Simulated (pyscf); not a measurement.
PySCF, gas phase, ωB97X-D3(BJ)/def2-SVP geometries.

`[O]=[Nb]([OH])([OH])[OH]` + `[H][H]` -> `[OH][NbH]([OH])([OH])[OH]`
Surface: singlet. Broken: H–H. Formed: H–O, H–Nb. Give ΔE‡ and ΔE from ωB97M-D3(BJ)/def2-TZVP, relative to the separated reactants.

ΔE‡ = 152.4 kJ/mol, ΔE = +56.5 kJ/mol. Zero-point energy shifts the barrier by +10.7 kJ/mol. It is an addition across a multiple bond or ene-type step, with an imaginary mode of 1460i cm⁻¹. At the saddle there is also a short H–Nb contact that neither side keeps. One saddle was located; it need not be the lowest between these sides. Elements past Kr carry the def2 core potentials, without spin-orbit coupling.
